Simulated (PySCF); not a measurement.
**One shape, several levels: CH4 (methane)**

We compute a comparison of 4 runs (B3LYP/6-31G*, B2PLYP/def2-TZVPP, SVWN5/def2-TZVPP, wB97X/def2-TZVPP) of CH4 (methane). Input form: a Python script.

Program for the calculation: PySCF 2.14.0.

5 further runs of the same task are left out: 5 set aside as unsound or not needed.

### 1 The molecule

CH4: 5 atoms, total charge 0, spin state singlet. SMILES: `C`. Geometry: relaxed at PBE0-D4/def2-TZVP.

Bond lengths: C1–H2 1.090 Å, C1–H3 1.090 Å, C1–H4 1.090 Å, C1–H5 1.090 Å. Angles: H2–C1–H3 109.5°, H2–C1–H4 109.5°, H2–C1–H5 109.5°, H3–C1–H4 109.5°, H3–C1–H5 109.5°, H4–C1–H5 109.5°.

### 2 A single-point energy at B3LYP/6-31G(d) (spherical functions) (run 1)

Contents of job.py:

```python
from pyscf import gto, dft

mol = gto.M(
    atom='''
C      0.000000     0.000000     0.000000
H      0.300466    -0.459581     1.984590
H     -1.902387     0.746820    -0.251145
H      0.226200    -1.699809    -1.140072
H      1.375910     1.412381    -0.593185
''',
    charge=0,
    basis='6-31g*',
    verbose=4,
    unit='bohr',
    spin=0,
    max_memory=1860,
)

calc0 = dft.RKS(mol, xc='b3lyp')
calc0.conv_tol = 1e-10
calc0.grids.level = 5
calc0.kernel()
if not calc0.converged:
    calc0 = calc0.newton().run(calc0.mo_coeff, calc0.mo_occ)

e_final = calc0.e_tot
print('E = %.10f Eh' % e_final)
```

On the command line:

```sh
OMP_NUM_THREADS=1 python job.py
```

Standard output:

```text
PySCF version 2.14.0

[... 65 lines left out ...]
converged SCF energy = -40.5176219812607
E = -40.5176219813 Eh
```

It took 2 s on 1 thread of Arm Neoverse V1, shared host; peak memory 0.19 GiB.

### 3 A single-point energy at B2PLYP/def2-TZVPP (run 2)

Contents of job.py:

```python
from pyscf import gto, dft, mp

mol = gto.M(
    atom=[
    ('C', (0.000000, -0.000000, -0.000000)),
    ('H', (0.159000, -0.243200, 1.050200)),
    ('H', (-1.006700, 0.395200, -0.132900)),
    ('H', (0.119700, -0.899500, -0.603300)),
    ('H', (0.728100, 0.747400, -0.313900)),
],
    spin=0,
    basis='def2-tzvpp',
    max_memory=1860,
    verbose=3,
    charge=0,
)

ks = dft.RKS(mol)
ks.xc = '0.53*HF + 0.47*B88, 0.73*LYP'
ks.conv_tol = 1e-10
ks.grids.level = 5
ks.kernel()
if not ks.converged:
    ks = ks.newton().run(ks.mo_coeff, ks.mo_occ)

pt = mp.MP2(ks, frozen=1).run()
etot = ks.e_tot + 0.27 * pt.e_corr
print('PT2 part  %.8f' % (0.27 * pt.e_corr))
print(f'total energy: {etot:.8f} hartree')
```

On the command line:

```sh
OMP_NUM_THREADS=1 python job.py
```

Standard output:

```text
converged SCF energy = -40.4232241970131
E(RMP2) = -40.6600151613598  E_corr = -0.236790964346724
E(SCS-RMP2) = -40.6690430550071  E_corr = -0.245818857994019
PT2 part  -0.06393356
total energy: -40.48715776 hartree
```

It took 6.3 s on 1 thread of Arm Neoverse V1, shared host; peak memory 0.4 GiB.

### 4 A single-point energy at SVWN5/def2-TZVPP (run 3)

Contents of geometry.xyz:

```xyz
5
CH4
C      0.000000     0.000000     0.000000
H      0.159000    -0.243200     1.050200
H     -1.006700     0.395200    -0.132900
H      0.119700    -0.899500    -0.603300
H      0.728100     0.747400    -0.313900
```

Contents of calc.py:

```python
from pyscf import gto, dft

molecule = gto.M(
    atom='geometry.xyz',
    verbose=3,
    basis='def2-tzvpp',
    max_memory=1860,
    charge=0,
)

mf = dft.RKS(molecule, xc='svwn')
mf.grids.level = 5
mf.conv_tol = 1e-10
mf.kernel()
if not mf.converged:
    mf = mf.newton().run(mf.mo_coeff, mf.mo_occ)

e_tot = mf.e_tot
print('E(%s) = %.9f' % ('SVWN5', e_tot))
```

On the command line:

```sh
OMP_NUM_THREADS=1 python calc.py
```

Standard output:

```text
converged SCF energy = -40.1177772532767
E(SVWN5) = -40.117777253
```

Run time: 4.2 s. Hardware: 1 thread of Arm Neoverse V1, shared host; peak memory 0.26 GiB.

### 5 The energy at wB97X/def2-TZVPP (run 4)

Contents of calc.py:

```python
# C
from pyscf import gto, dft

mol = gto.M(
    atom='''
C      0.000000     0.000000     0.000000
H      0.159000    -0.243200     1.050200
H     -1.006700     0.395200    -0.132900
H      0.119700    -0.899500    -0.603300
H      0.728100     0.747400    -0.313900
''',
    max_memory=1860,
    charge=0,
    basis='def2-tzvpp',
    spin=0,
    verbose=4,
)

mf = dft.RKS(mol)
mf.xc = 'wb97x'
mf.grids.level = 5
mf.conv_tol = 1e-10
mf.kernel()
if not mf.converged:
    mf = mf.newton().run(mf.mo_coeff, mf.mo_occ)

etot = mf.e_tot
print('E = %.10f Eh' % etot)
```

On the command line:

```sh
OMP_NUM_THREADS=1 python calc.py
```

Standard output:

```text
PySCF version 2.14.0

[... 68 lines left out ...]
converged SCF energy = -40.5187499781247
E = -40.5187499781 Eh
```

Wall time 8.7 s (1 thread of Arm Neoverse V1, shared host); peak memory 0.4 GiB.

### 6 The series

| run | level | frozen core orbitals | energy (Eh) | dipole moment (D) | HOMO energy (eV) | LUMO energy (eV) | wall time |
| --- | --- | --- | --- | --- | --- | --- | --- |
| 1 | B3LYP/6-31G* (spherical functions) | – | -40.517622 | 0.00 | -10.60 | 3.24 | 2 s |
| 2 | B2PLYP/def2-TZVPP | 1 | -40.487158 | 0.00 | -12.44 | 2.45 | 6.3 s |
| 3 | SVWN5/def2-TZVPP | – | -40.117777 | 0.00 | -9.46 | 0.90 | 4.2 s |
| 4 | wB97X/def2-TZVPP | – | -40.518750 | 0.00 | -13.57 | 3.77 | 8.7 s |

### 7 What came out

| quantity | value |
| --- | --- |
| run 4: total energy | -40.51875 Eh |
| run 4: dipole moment | 0.00 D |
| run 4: HOMO energy | -13.57 eV |
| run 4: LUMO energy | 3.77 eV |
| run 4: HOMO–LUMO gap | 17.35 eV |

The HOMO–LUMO gap runs from 10.36 eV (SVWN5/def2-TZVPP) to 17.35 eV (wB97X/def2-TZVPP). Totals of different functionals can't be ranked against each other. All runs together took 21 s, the longest 8.7 s.
